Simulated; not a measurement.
C$_{3}$H$_{6}$OS, SMILES `C1CSCO1`. The species carries charge 0 and has multiplicity 1. All single points use the PBE0-D4/def2-TZVP geometry.

```xyz
11

C    -0.700    0.660   -0.270
C    -0.974   -0.713    0.324
S     0.648   -1.523    0.331
C     1.480    0.087    0.005
O     0.543    1.092    0.231
H    -1.445    1.399    0.028
H    -0.672    0.598   -1.367
H    -1.674   -1.286   -0.284
H    -1.355   -0.636    1.343
H     2.316    0.227    0.690
H     1.835    0.094   -1.032
```

**Question.** What is the dipole moment at PBE/def2-TZVPP? (Estimate.)

**Answer.** The program gave: 1.39 D, with components (-1.02, 0.64, -0.70) D in this frame, pointing from negative to positive charge.

**Question.** And with r2SCAN, B3LYP, ωB97M-V? (Best estimate.)

**Answer.** The calculation gave: r2SCAN 1.47 D, B3LYP 1.39 D, ωB97M-V 1.37 D.

**Question.** Give the Mulliken charges with PBE, r2SCAN, ωB97M-V in def2-TZVPP. (Estimate.)

**Answer.** Computed: 
```csv
atom,PBE,r2SCAN,ωB97M-V
C1,-0.04,0.07,-0.08
C2,-0.10,-0.02,-0.19
S3,-0.17,-0.18,-0.09
C4,-0.01,0.11,-0.08
O5,-0.24,-0.31,-0.29
H6,0.09,0.05,0.11
H7,0.08,0.04,0.11
H8,0.09,0.05,0.11
H9,0.10,0.06,0.12
H10,0.12,0.08,0.14
H11,0.09,0.05,0.12
```

B3LYP here is the variant with VWN-RPA as its local correlation; programs differ in this.

Wall times of runs on this molecule (11 atoms): PBE0-D4/def2-TZVPP single point, 5.5 s; B97M-V/def2-TZVPP single point, 12 s; wB97M-V/def2-TZVPP single point, 14 s; PBE0-D4/def2-TZVP relaxation, 33 s; PBE0-D4/def2-TZVP vibrational analysis, 2.7 min. They ran on 4 threads of Arm Neoverse V1. The hosts were shared, so the times are rough. The program was a development build.
